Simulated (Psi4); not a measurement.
# A workflow on CH5OSi (SMILES [CH2]O[SiH3])

Wanted: a structure relaxation (UHF-3c/MINIX), then the harmonic vibrations of CH5OSi. 

The calculation is run with Psi4 1.11.

### Step 1. Starting point

The species is CH5OSi (8 atoms), meant as a doublet with charge 0. SMILES: `[CH2]O[SiH3]`. The shape is that of a GFN2-xTB optimisation. This is one conformer, not always the lowest. The run starts from this shape.

Bond lengths: C1–O2 1.332 Å, O2–Si3 1.623 Å, C1–H4 1.072 Å, C1–H5 1.073 Å, Si3–H6 1.463 Å, Si3–H7 1.461 Å, Si3–H8 1.461 Å. Angles: C1–O2–Si3 139.9°, O2–C1–H4 116.8°, O2–C1–H5 120.2°, O2–Si3–H6 111.7°, O2–Si3–H7 104.7°, O2–Si3–H8 104.9°, H4–C1–H5 122.5°, H6–Si3–H7 111.2°, H6–Si3–H8 111.3°, H7–Si3–H8 112.7°.

### Step 2. A structure relaxation at UHF-3c/MINIX (density fitting) (run 1)

ch5osi.py reads:

```python
import psi4

psi4.set_memory('1600 MB')
psi4.set_num_threads(1)
psi4.core.set_output_file('run.log', False)

geom = psi4.geometry("""
0 2
C     -0.581920     0.826180    -1.214720
O     -0.012450    -0.205200    -0.592390
Si     0.424400    -0.667790     0.900730
H     -0.643270     0.771430    -2.283780
H     -0.837430     1.712660    -0.667600
H      0.108040     0.354200     1.898660
H      1.865790    -0.892550     0.813090
H     -0.323150    -1.898940     1.146010
units angstrom
symmetry c1
""")

psi4.set_options({
    'reference': 'uks',
    'geom_maxiter': 60,
})

e, wfn = psi4.optimize("hf-3c", molecule=geom, return_wfn=True)
print(f'total energy {e:.8f} hartree = {e * 27.211386:.5f} eV')
print(geom.to_string(dtype='xyz', units='Angstrom'))
```

Started as:

```sh
python ch5osi.py
```

run.log:

```text
gradient() will perform analytic gradient computation.

   => Loading Basis Set <=

    Name: MINIX
    Role: ORBITAL
    Keyword: BASIS

   => HF3C: Empirical Dispersion <=

        s6 =       1.000000
        s8 =       0.877700
        a1 =       0.417100
        a2 =       2.914900

         ---------------------------------------------------------
                                   SCF
                              UKS Reference
                        1 Threads,   1525 MiB Core
         ---------------------------------------------------------

  ==> Geometry <==

    Molecular point group: c1
    Full point group: C1

    Geometry (in Angstrom), charge = 0, multiplicity = 2:

       Center              X                  Y                   Z               Mass
    ------------   -----------------  -----------------  -----------------  -----------------
         C           -0.661619459408     1.022924007904    -1.248505106896    12.000000000000
         O           -0.092149459408    -0.008455992096    -0.626175106896    15.994914619570
         SI           0.344700540592    -0.471045992096     0.866944893104    27.976926534650
[... 4 lines of this table left out ...]
         H           -0.402849459408    -1.702195992096     1.112224893104     1.007825032230

  Running in c1 symmetry.

  Rotational constants: A =      1.62328  B =      0.18639  C =      0.17772 [cm^-1]
  Rotational constants: A =  48664.80207  B =   5587.73835  C =   5327.94414 [MHz]
  Nuclear repulsion =  110.796601396130228

  Charge       = 0
  Multiplicity = 2
  Electrons    = 33
  Nalpha       = 17
  Nbeta        = 16

  ==> Algorithm <==

  SCF Algorithm Type is DF.
  DIIS enabled.
  MOM disabled.
  Fractional occupation disabled.
  Guess Type is SAD.
  Energy threshold   = 1.00e-08
  Density threshold  = 1.00e-08
  Integral threshold = 1.00e-12

  ==> Primary Basis <==

  Basis Set: MINIX
    Blend: MINIX
    Number of shells: 17
    Number of basis functions: 29
    Number of Cartesian functions: 30
    Spherical Harmonics?: true
    Max angular momentum: 2

   => Loading Basis Set <=

    Name: (MINIX AUX)
    Role: JKFIT
    Keyword: DF_BASIS_SCF

  ==> Integral Setup <==

  DFHelper Memory: AOs need 0.003 GiB; user supplied 1.118 GiB.
  SCF_SUBTYPE=INCORE selected. In-core MEM_DF algorithm will be used.
  Using in-core AOs.

  ==> MemDFJK: Density-Fitted J/K Matrices <==

    J tasked:                   Yes
    K tasked:                   Yes
    wK tasked:                   No
    Memory [MiB]:              1144
    Algorithm:                 Core
    Schwarz Cutoff:           1E-12
    Mask sparsity (%):       1.1891
    Fitting Condition:        1E-10

   => Auxiliary Basis Set <=

  Basis Set: (MINIX AUX)
    Blend: DEF2-UNIVERSAL-JKFIT
    Number of shells: 118
    Number of basis functions: 370
    Number of Cartesian functions: 437
    Spherical Harmonics?: true
    Max angular momentum: 4

  Minimum eigenvalue in the overlap matrix is 2.0826816976E-01.
  Reciprocal condition number of the overlap matrix is 9.6127558099E-02.
    Using symmetric orthogonalization.

  ==> Pre-Iterations <==

  SCF Guess: Superposition of Atomic Densities via on-the-fly atomic UHF (no occupation information).

   -------------------------
    Irrep   Nso     Nmo
   -------------------------
     A         29      29
   -------------------------
    Total      29      29
   -------------------------

  ==> Iterations <==

                           Total Energy        Delta E     RMS |[F,P]|

   @DF-UKS iter SAD:  -400.37402159457463   -4.00374e+02   0.00000e+00
   @DF-UKS iter   1:  -402.26774192482594   -1.89372e+00   7.12841e-03 DIIS/ADIIS
   @DF-UKS iter   2:  -402.29435093986285   -2.66090e-02   2.41097e-03 DIIS/ADIIS
   @DF-UKS iter   3:  -402.29775206457663   -3.40112e-03   8.23566e-04 DIIS/ADIIS
   @DF-UKS iter   4:  -402.29843693743982   -6.84873e-04   2.92433e-04 DIIS/ADIIS
   @DF-UKS iter   5:  -402.29858128384348   -1.44346e-04   8.28680e-05 DIIS
   @DF-UKS iter   6:  -402.29859242617312   -1.11423e-05   1.52848e-05 DIIS
   @DF-UKS iter   7:  -402.29859271043051   -2.84257e-07   5.23963e-06 DIIS
   @DF-UKS iter   8:  -402.29859274879163   -3.83611e-08   1.48741e-06 DIIS
   @DF-UKS iter   9:  -402.29859275225999   -3.46836e-09   3.57647e-07 DIIS
   @DF-UKS iter  10:  -402.29859275247458   -2.14584e-10   8.64063e-08 DIIS
   @DF-UKS iter  11:  -402.29859275248765   -1.30740e-11   2.17673e-08 DIIS
   @DF-UKS iter  12:  -402.29859275248867   -1.02318e-12   5.01707e-09 DIIS
  Energy and wave function converged.

  ==> Post-Iterations <==

   @Spin Contamination Metric:   8.361112721E-03
   @S^2 Expected:                7.500000000E-01
   @S^2 Observed:                7.583611127E-01
   @S   Expected:                5.000000000E-01
   @S   Observed:                5.000000000E-01

    Orbital Energies [Eh]
    ---------------------

    Alpha Occupied:

       1A    -68.319837     2A    -20.325207     3A    -11.187213
       4A     -6.115338     5A     -4.192608     6A     -4.190908
       7A     -4.190648     8A     -1.361548     9A     -0.921315
      10A     -0.724689    11A     -0.647791    12A     -0.611339
      13A     -0.602754    14A     -0.498130    15A     -0.474189
      16A     -0.435585    17A     -0.314915

    Alpha Virtual:

      18A      0.273639    19A      0.387281    20A      0.396451
      21A      0.489908    22A      0.599870    23A      0.687795
      24A      0.704590    25A      0.768871    26A      0.813067
      27A      1.125189    28A      1.126686    29A      1.266025

    Beta Occupied:

[... 55 lines left out ...]
 Dipole Z            :         -0.4126470            0.7072328            0.2945858
[... 233 lines left out ...]
   @DF-UKS iter   5:  -402.30262917408714   -5.61987e-07   5.63683e-06 DIIS
[... 13 lines left out ...]
   @S   Observed:                5.000000000E-01
[... 127 lines left out ...]
	Measures of convergence in internal coordinates in au.
[... 86 lines left out ...]
   @DF-UKS iter   7:  -402.30309908698365   -3.75491e-09   3.53446e-07 DIIS
[... 20 lines left out ...]
  @DF-UKS Final Energy:  -402.30309908720790
[... 125 lines left out ...]
	  Convergence Criteria     1.00e-06 *    3.00e-04 *             o    1.20e-03 *             o
[... 81 lines left out ...]
   @DF-UKS iter   9:  -402.30308026803220   -2.62048e-11   4.06035e-08 DIIS
[... 23 lines left out ...]
    One-Electron Energy =                -776.4451754262747727
[... 193 lines left out ...]
   @DF-UKS iter   0:  -402.30117831563354   -4.02301e+02   1.81832e-03
[... 10 lines left out ...]
  Energy and wave function converged.
[... 23 lines left out ...]
    Total Energy =                       -402.3031808859002467
[... 193 lines left out ...]
   @DF-UKS iter   2:  -402.30317493016508   -3.73118e-04   2.56448e-04 DIIS/ADIIS
[... 13 lines left out ...]
   @Spin Contamination Metric:   7.341287317E-03
[... 43 lines left out ...]
 Dipole X            :         -0.1488156            0.1000924           -0.0487232
[... 170 lines left out ...]
   @DF-UKS iter   3:  -402.30333193230928   -4.16843e-05   2.30473e-05 DIIS
[... 13 lines left out ...]
   @S^2 Observed:                7.580957312E-01
[... 43 lines left out ...]
 Dipole Z            :         -0.7213074            0.7401473            0.0188400
[... 170 lines left out ...]
   @DF-UKS iter   5:  -402.30336368225835   -8.88337e-08   2.01724e-06 DIIS
[... 13 lines left out ...]
   @S   Observed:                5.000000000E-01
[... 127 lines left out ...]
	Measures of convergence in internal coordinates in au.
[... 86 lines left out ...]
   @DF-UKS iter   7:  -402.30336579427018   -3.86535e-12   2.23762e-08 DIIS
[... 23 lines left out ...]
    One-Electron Energy =                -775.9997923853100019
[... 193 lines left out ...]
   @DF-UKS iter   0:  -402.30339531133910   -4.02303e+02   3.13838e-04
[... 13 lines left out ...]
   @S^2 Expected:                7.500000000E-01
[... 43 lines left out ...]
 Dipole Y            :         -0.4872189            0.8011382            0.3139194
[... 201 lines left out ...]
   @DF-UKS iter   0:  -402.28657103306182   -4.02287e+02   8.82682e-03
[... 10 lines left out ...]
   @DF-UKS iter  11:  -402.30351168570002   -5.11591e-13   5.37399e-09 DIIS
[... 23 lines left out ...]
    Two-Electron Energy =                 263.2087266411755309
[... 193 lines left out ...]
   @DF-UKS iter   1:  -402.30348496616676   -6.39341e-04   2.49736e-04 DIIS/ADIIS
[... 13 lines left out ...]
   @Spin Contamination Metric:   7.655904575E-03
[... 43 lines left out ...]
 Dipole X            :          0.3190503           -0.5121479           -0.1930976
[... 170 lines left out ...]
   @DF-UKS iter   3:  -402.30357142874527   -8.21100e-06   1.39309e-05 DIIS
[... 13 lines left out ...]
   @S   Expected:                5.000000000E-01
[... 126 lines left out ...]
	                                 ==> Convergence Check <==
[... 87 lines left out ...]
   @DF-UKS iter   6:  -402.30357717451062   -2.18677e-10   1.38891e-07 DIIS
[... 20 lines left out ...]
  @DF-UKS Final Energy:  -402.30357717454228
[... 125 lines left out ...]
	  Convergence Criteria     1.00e-06 *    3.00e-04 *             o    1.20e-03 *             o
[... 81 lines left out ...]
   @DF-UKS iter   9:  -402.30358765942248   -4.77485e-12   1.60251e-08 DIIS
[... 23 lines left out ...]
    One-Electron Energy =                -775.9272751123604621
[... 193 lines left out ...]
   @DF-UKS iter   0:  -402.30371159705720   -4.02304e+02   3.11341e-04
[... 13 lines left out ...]
   @Spin Contamination Metric:   7.598672227E-03
[... 43 lines left out ...]
 Dipole X            :          0.3359560           -0.5370623           -0.2011063
[... 170 lines left out ...]
   @DF-UKS iter   3:  -402.30359036176105   -1.46719e-06   4.56281e-06 DIIS
[... 13 lines left out ...]
   @S   Observed:                5.000000000E-01
[... 20 lines left out ...]
    Beta Occupied:

       1A    -68.313088     2A    -20.330061     3A    -11.171457
       4A     -6.108196     5A     -4.186145     6A     -4.183596
       7A     -4.183438     8A     -1.343648     9A     -0.864026
      10A     -0.702839    11A     -0.635528    12A     -0.597298
      13A     -0.543949    14A     -0.496143    15A     -0.435078
      16A     -0.423674

    Beta Virtual:

      17A      0.231346    18A      0.298749    19A      0.392229
      20A      0.408775    21A      0.498579    22A      0.625169
      23A      0.685956    24A      0.712054    25A      0.768296
      26A      0.793525    27A      1.109557    28A      1.112910
      29A      1.301979

    Final Occupation by Irrep:
              A
    DOCC [    16 ]
    SOCC [     1 ]
    NA   [    17 ]
    NB   [    16 ]

  @DF-UKS Final Energy:  -402.30359040956398

   => Energetics <=

    Nuclear Repulsion Energy =            110.5191668591839687
    One-Electron Energy =                -775.9722466892069406
    Two-Electron Energy =                 263.1716380688037589
    Total Energy =                       -402.3035904095639808

  UHF NO Occupations:
  HONO-2 :   15  A 1.9991266
  HONO-1 :   16  A 1.9976286
  HONO-0 :   17  A 1.0000000
  LUNO+0 :   18  A 0.0023714
  LUNO+1 :   19  A 0.0008734
  LUNO+2 :   20  A 0.0005150
  LUNO+3 :   21  A 0.0000295

Computation Completed

Properties will be evaluated at   0.000000,   0.000000,   0.000000 [a0]

Properties computed using the SCF density matrix

 Multipole Moments:

 ------------------------------------------------------------------------------------
     Multipole            Electronic (a.u.)      Nuclear  (a.u.)        Total (a.u.)
 ------------------------------------------------------------------------------------

 L = 1.  Multiply by 2.5417464519 to convert [e a0] to [Debye]
 Dipole X            :          0.3388794           -0.5414880           -0.2026086
 Dipole Y            :         -0.2816017            0.5214622            0.2398605
 Dipole Z            :         -0.7279572            0.7490114            0.0210542
 Magnitude           :                                                    0.3146849

 ------------------------------------------------------------------------------------

	total time  =          0 seconds =       0.00 minutes

         ------------------------------------------------------------
                                   SCF GRAD
         ------------------------------------------------------------

  ==> Geometry <==

    Molecular point group: c1
    Full point group: C1

    Geometry (in Angstrom), charge = 0, multiplicity = 2:

       Center              X                  Y                   Z               Mass
    ------------   -----------------  -----------------  -----------------  -----------------
         C           -0.805080995258     0.926255567911    -1.279794016130    12.000000000000
         O            0.047131858566     0.148916167741    -0.569468752822    15.994914619570
         SI           0.339473583774    -0.502863738252     0.846333244075    27.976926534650
[... 4 lines of this table left out ...]
         H           -0.557401821100    -1.659458616398     1.110074495318     1.007825032230

  Nuclear repulsion =  110.519166859183969

   => Auxiliary Basis Set <=

  Basis Set: (MINIX AUX)
    Blend: DEF2-UNIVERSAL-JKFIT
    Number of shells: 118
    Number of basis functions: 370
    Number of Cartesian functions: 437
    Spherical Harmonics?: true
    Max angular momentum: 4

  -Total Gradient:
     Atom            X                  Y                   Z
    ------   -----------------  -----------------  -----------------
       1       -0.000006085441    -0.000006916334     0.000004314866
       2        0.000005639298     0.000015578613    -0.000032207324
       3       -0.000004263091    -0.000012207014     0.000025493409
[... 4 lines of this table left out ...]
       8       -0.000003625424    -0.000003299464     0.000002521123

	total time  =          0 seconds =       0.00 minutes

    			-----------------------------------------

    			 OPTKING 3.0: for geometry optimizations

    			        with contributions from

    			-----------------------------------------

	                            ===> Fragment 1 <==

	 Z (Atomic Numbers)          Masses                          Geom
	       6.000000            12.000000         -1.52138259  1.75036935 -2.41846019
	       8.000000            15.994915          0.08906630  0.28141077 -1.07613998
	      14.000000            27.976927          0.64151210 -0.95027474  1.59933804
[... 4 lines of this table left out ...]
	       1.000000             1.007825         -1.05333678 -3.13592230  2.09773678

	 - Coordinate -           - BOHR/RAD -       - ANG/DEG -
	 R(1,2)           =         2.559924           1.354653
	 R(1,4)           =         2.059722           1.089958
	 R(1,5)           =         2.060871           1.090566
[... 18 lines of this table left out ...]
	 D(3,2,1,5)       =         0.631293          36.170448

	        --- Internal Coordinate Step in ANG or DEG, aJ/ANG or AJ/DEG ---
	-------------------------------------------------------------------------------
	           Coordinate      Previous         Force          Change          New
	           ----------      --------        ------          ------        ------
	               R(1,2)       1.35465        0.00002       -0.00002       1.35463
	               R(1,4)       1.08996       -0.00002       -0.00001       1.08995
	               R(1,5)       1.09057        0.00001       -0.00000       1.09056
[... 18 lines of this table left out ...]
	           D(3,2,1,5)      36.17045       -0.00000       -0.11769      36.05276
	-------------------------------------------------------------------------------

	                                 ==> Convergence Check <==

	Measures of convergence in internal coordinates in au.

	Criteria marked as inactive (o), active & met (*), and active & unmet ( ).

	----------------------------------------------------------------------------------------------
	   Step    Total Energy     Delta E     Max Force     RMS Force      Max Disp      RMS Disp
	----------------------------------------------------------------------------------------------
	  Convergence Criteria     1.00e-06 *    3.00e-04 *             o    1.20e-03 *             o
	----------------------------------------------------------------------------------------------
	    19    -402.30359041   -3.54e-07 *    3.02e-05 *    7.83e-06 o    2.05e-03      9.11e-04 o  ~
	----------------------------------------------------------------------------------------------

Next Geometry in Ang
	Fragment 1 (Ang)

	    C  -0.8050575011   0.9264157244  -1.2798775968
	    O   0.0464199772   0.1483837897  -0.5694650818
	   Si   0.3393971832  -0.5029689603   0.8463217062
[... 4 lines of this table left out ...]
	    H  -0.5570901242  -1.6597472709   1.1105374124

    Final optimized geometry and variables:
    Molecular point group: c1
    Full point group: C1

    Geometry (in Angstrom), charge = 0, multiplicity = 2:

    C           -0.805080995258     0.926255567911    -1.279794016130
    O            0.047131858566     0.148916167741    -0.569468752822
    SI           0.339473583774    -0.502863738252     0.846333244075
[... 4 lines of this table left out ...]
    H           -0.557401821100    -1.659458616398     1.110074495318

[set-up sections that repeat, and orbital energies of the middle runs, are left out above]
```

Wall time 19 s (1 thread of Intel Xeon Platinum 8259CL at 2.50GHz (Skylake/Cascade Lake), shared host); peak memory 0.22 GiB.

Step by step:

| step | energy from the first frame kept (eV) | largest force (eV/Å) |
| --- | --- | --- |
| 0 | 0.0000 | 2.2752 |
| 1 | -0.1098 | 0.6184 |
| 2 | -0.1226 | 0.1630 |
| 3 | -0.1221 | 0.2094 |
| 4 | -0.1248 | 0.1328 |
| 5 | -0.1276 | 0.2636 |
| 6 | -0.1290 | 0.0652 |
| 7 | -0.1298 | 0.0244 |
| 8 | -0.1299 | 0.0236 |
| 9 | -0.1300 | 0.0270 |
| 10 | -0.1305 | 0.0798 |
| 11 | -0.1326 | 0.2008 |
| 12 | -0.1339 | 0.2071 |
| 13 | -0.1353 | 0.0431 |
| 14 | -0.1355 | 0.0168 |
| 15 | -0.1356 | 0.0187 |
| 16 | -0.1359 | 0.0442 |
| 17 | -0.1360 | 0.0205 |
| 18 | -0.1360 | 0.0019 |

After the run. Bond lengths: C1–O2 1.355 Å, O2–Si3 1.586 Å, C1–H4 1.090 Å, C1–H5 1.091 Å, Si3–H6 1.487 Å, Si3–H7 1.485 Å, Si3–H8 1.487 Å. Angles: C1–O2–Si3 145.1°, O2–C1–H4 116.4°, O2–C1–H5 118.3°, O2–Si3–H6 111.6°, O2–Si3–H7 108.1°, O2–Si3–H8 111.5°, H4–C1–H5 119.9°, H6–Si3–H7 109.0°, H6–Si3–H8 107.9°, H7–Si3–H8 108.8°.

### Step 3. The harmonic vibrations at UHF-3c/MINIX (density fitting) (run 2)

input.dat reads:

```
memory 1.6 GB

molecule system {
  0 2
  C
  O 1 1.354653
  Si 2 1.585805 1 145.08176
  H 1 1.089958 2 116.39149 3 -169.66846
  H 1 1.090566 4 119.93666 2 153.71691
  H 3 1.487215 2 111.59567 1 -46.0389
  H 3 1.484913 6 108.95084 2 119.25329
  H 3 1.487164 7 108.79136 6 -117.3367
  symmetry c1
}

set reference uks
set t 298.15
set rotational_symmetry_number 1

e_tot, wfn = frequencies('hf-3c', return_wfn=True)
```

Started as:

```sh
psi4 input.dat output.dat -n 1
```

output.dat, cut to the lines that bear on the results:

```text
[...]
  Running in c1 symmetry.
[...]
  Nuclear repulsion =  110.519156177985707
[...]
  Multiplicity = 2
[...]
  Nalpha       = 17
  Nbeta        = 16
[...]
    Number of basis functions: 29
[...]
   @DF-UKS iter   1:  -402.27403110312855   -1.94511e+00   6.89376e-03 DIIS/ADIIS
[...]
  -Total Gradient:
     Atom            X                  Y                   Z
    ------   -----------------  -----------------  -----------------
       1        0.000007525837    -0.000006570008     0.000002469926
       2       -0.000007027058     0.000027948103    -0.000022880647
       3        0.000005462597    -0.000021848681     0.000017986063
       4       -0.000001182528     0.000001829695    -0.000001190338
       5       -0.000002362542     0.000001797507     0.000001791329
       6       -0.000003220940    -0.000003838321     0.000002682231
       7       -0.000003077800     0.000004508432    -0.000001833021
       8        0.000003882435    -0.000003826728     0.000000974459
[...]
   @DF-UKS iter  12:  -402.30359040921326   -1.47793e-12   7.24192e-09 DIIS
[...]
   @S^2 Observed:                7.576078904E-01
[...]
  @DF-UKS Final Energy:  -402.30359040921326
   => Energetics <=
    Nuclear Repulsion Energy =            110.5191561779856926
    One-Electron Energy =                -775.9722259200393637
    Two-Electron Energy =                 263.1716279737506738
    Total Energy =                       -402.3035904092132569
  UHF NO Occupations:
  HONO-2 :   15  A 1.9991266
  HONO-1 :   16  A 1.9976286
[...]
  ==> Harmonic Vibrational Analysis <==
[...]
  Freq [cm^-1]                 70.3742             114.7706            145.0114
[...]
  Freq [cm^-1]                 600.0584            824.0144            827.0821
[...]
  Freq [cm^-1]                 835.3700           1086.4942           1097.6322
[...]
  Freq [cm^-1]                1124.3721           1266.5647           1512.6860
[...]
  Freq [cm^-1]                1641.9950           2604.2035           2620.5432
[...]
  Freq [cm^-1]                2632.6600           3541.1118           3695.6875
[...]
  Total E_0, Enthalpy at 0 [K]                                                         -402.24380985 [Eh]
[...]
  Total H, Enthalpy at  298.15 [K]                                                     -402.23741560 [Eh]
[...]
  Total G, Gibbs energy at  298.15 [K]                                                 -402.27249012 [Eh]
[...]
```

On the terminal:

```text
Warning: used thermodynamics relations inappropriate for low-frequency modes: ['70.3742' '114.7706' '145.0114' '600.0584']
```

Wall time 14 s (1 thread of Intel Xeon Platinum 8259CL at 2.50GHz (Skylake/Cascade Lake), shared host); peak memory 0.31 GiB.

[end of part 1 of 2]
